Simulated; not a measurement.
A nudged elastic band was laid between two geometries of CH3O (5 atoms, charge -1, multiplicity 1).

The calculation used an electronic-structure code, RKS B3LYP-D4/def2-TZVP.

- movable images: 7
- climbing image: yes
- spring: 5.0 eV/Å²
- optimiser: quadratic models (default)
- start path: through a guess of the saddle point
- force threshold: 0.05 eV/Å
- iteration limit: 60
- end points: relaxed

Image 0:

```xyz
5
Properties=species:S:1:pos:R:3
C 0.034 -0.027 -0.008
O 1.043 -0.841 -0.256
H -1.020 -0.473 -0.097
H -0.054 0.901 -0.677
H -0.004 0.441 1.038
```

Image 8:

```xyz
5
Properties=species:S:1:pos:R:3
C -0.253 0.472 0.134
O 0.263 -0.920 -0.254
H -0.562 -1.391 -0.356
H 0.252 1.145 -0.601
H 0.301 0.695 1.078
```

(1) What changes between the two ends?

(2) Give the energies along the band, and the barrier.

(3) What is the geometry of the highest image?

(4) What are the harmonic wavenumbers there?

The band took 8 iterations and of the order of 70 core-seconds.

Results:

(1) Bonds broken: C1–H3. Bonds formed: O2–H3.

(2) It converged. The highest image is number 4 of 0 to 8, 2.57 eV above the first end and 1.02 eV above the last; the last end lies 1.55 eV above the first. A vibrational analysis at the climbing image gives one clearly imaginary mode, 1637i cm⁻¹: a first-order saddle point. The orbitals stay closed-shell, which can raise the energy where a bond breaks towards radicals; this wasn't checked here. Limits of this set-up: an anion without diffuse functions, the dipole of an ion depends on the origin.

```tsv
image	path coordinate (Å)	energy (eV)	C1–H3 (Å)	O2–H3 (Å)
0	0.00	0.00	1.15	2.10
1	0.23	0.27	1.11	1.89
2	0.46	1.12	1.09	1.67
3	0.69	2.12	1.12	1.44
4	0.92	2.57	1.23	1.19
5	1.11	2.33	1.40	1.03
6	1.30	1.95	1.59	0.97
7	1.49	1.66	1.77	0.95
8	1.68	1.55	1.95	0.96
```

(3) 
```xyz
5
Properties=species:S:1:pos:R:3
C -0.177 0.258 0.074
O 0.598 -1.045 -0.298
H -0.579 -0.869 -0.216
H 0.054 1.060 -0.647
H 0.104 0.596 1.086
```

(4) 1637i, 703, 927, 1054, 1069, 1415, 2501, 2871, 2899 cm⁻¹.

The run took 68 s on 1 thread of Arm Neoverse V1 (shared host), peak memory 0.11 GiB.
